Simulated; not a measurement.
Born–Oppenheimer molecular dynamics of H4OSi (6 atoms, charge 0, multiplicity 1). It starts at the highest image of a converged band. Of that band: Beside the main top the profile has a ripple of under 15 meV (maxima at images 1, 4), which may be a very shallow well or noise. Neighbouring images differ by up to 2.0 eV, so the band resolves the path poorly. A vibrational analysis at the climbing image gives one clearly imaginary mode, 1464i cm⁻¹: a first-order saddle point.

Computed with RKS PBE0/cc-pVDZ.

| Item | Value |
| --- | --- |
| ensemble | NVE (velocity Verlet) |
| time step | 0.5 fs |
| steps asked | 200 |
| starting velocities drawn for | 300 K |
| seed | 3889 |

First frame:

```xyz
6
Properties=species:S:1:pos:R:3
Si 0.163 0.040 -0.337
O 0.682 0.204 1.527
H 0.585 -0.661 1.958
H 1.513 0.005 0.535
H -0.712 1.250 -0.540
H -0.809 -1.119 -0.325
```

(1) What does the run give?

(2) What happens to the structure?

(3) How do temperature and energy run in time?

Answers

(1) The run went to its last step.

| Property | Result |
| --- | --- |
| steps done | 200 |
| time covered | 100 fs |
| mean temperature over the second half | 3325 K |
| spread of the potential energy over the second half | 74.8 meV per atom |
| mean potential energy of the second half above the start | -260.8 meV per atom |

The conserved energy stayed within 1.3 meV per atom of its start (net change -0.18 meV per atom), so the integration is sound. The kinetic energy rose, since the run started high on the potential surface and went downhill. A run of 0.1 ps of so small a system gives no equilibrium averages. The orbitals stay closed-shell, which can raise the energy where a bond breaks towards radicals; this wasn't checked here.

(2) Between its relaxed ends the band would form O2–H4 and break Si1–H4. These pairs go: O2–H4 1.31 → 2.54 Å, Si1–H4 1.61 → 1.40 Å. In the last frame they stand as before the step (other bonds may differ from the relaxed reactants and products). These pairs come and go: their bonding changes 6 times, last at 62 of 100 fs, so the outcome isn't settled. It ends as one piece, H4OSi. Pairs count as bonded within 1.25 times the sum of covalent radii (0.12 Å more for H–H). This is one draw of velocities; another would differ in detail.

(3) 
| time (fs) | T (K) | potential energy less start (eV) | conserved less start (meV/atom) |
| --- | --- | --- | --- |
| 0 | 300 | 0.000 | 0.00 |
| 5 | 298 | 0.002 | 0.10 |
| 10 | 1600 | -0.671 | 0.23 |
| 15 | 5070 | -2.470 | -0.56 |
| 20 | 4052 | -1.941 | -0.16 |
| 25 | 1865 | -0.809 | -0.01 |
| 30 | 2084 | -0.925 | -0.43 |
| 35 | 3540 | -1.680 | -0.73 |
| 40 | 2814 | -1.301 | -0.21 |
| 45 | 3367 | -1.586 | -0.10 |
| 50 | 3046 | -1.418 | 0.33 |
| 55 | 3315 | -1.561 | -0.36 |
| 60 | 1993 | -0.874 | 0.28 |
| 65 | 3373 | -1.593 | -0.61 |
| 70 | 3557 | -1.685 | -0.21 |
| 75 | 4641 | -2.246 | -0.29 |
| 80 | 3422 | -1.616 | -0.41 |
| 85 | 2148 | -0.956 | -0.11 |
| 90 | 4170 | -2.002 | -0.17 |
| 95 | 4377 | -2.111 | -0.52 |
| 100 | 2702 | -1.243 | -0.18 |

Run time: 76 s on 1 thread of AMD EPYC 9R45 96-Core Processor (Zen 5), on a shared host, peak memory 0.11 GiB.
